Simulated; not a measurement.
Reaction (substitution at a C–O bond): `O=COC=S` + `C=C(O)O` → `C=C(O)OC=S` + `O=CO`

Program: an electronic-structure code. Geometries: PBE0-D4/def2-TZVP. ΔE: electronic, gas phase. CCSD(T)/CBS adds triple-zeta CCSD(T) − MP2 to the extrapolated MP2 energy (def2 sets, frozen cores). This one scheme is used for every species. DFT in def2-TZVPP. Each species was taken in one conformer, which may not be the lowest.

| species | B2PLYP energy (Eh) |
| --- | --- |
| `O=COC=S` | -625.85390 |
| `C=C(O)O` | -228.97644 |
| `C=C(O)OC=S` | -665.11459 |
| `O=CO` | -189.72041 |

Question: Work out ΔE.

Answer: ΔE = (-665.11459) + (-189.72041) − (-625.85390) − (-228.97644) = -0.00466 Eh = -2.9 kcal/mol. CCSD(T)/CBS gives -2.3 kcal/mol.

Largest T1 diagnostic among the species: 0.018.

Wall-clock times of runs on species here: PBE0-D4/def2-TZVP vibrational analysis (3 runs), 39 to 98 s each. They ran on 2 to 4 threads of AMD EPYC or Arm Neoverse V2 (where recorded). Some shared hosts; development build.
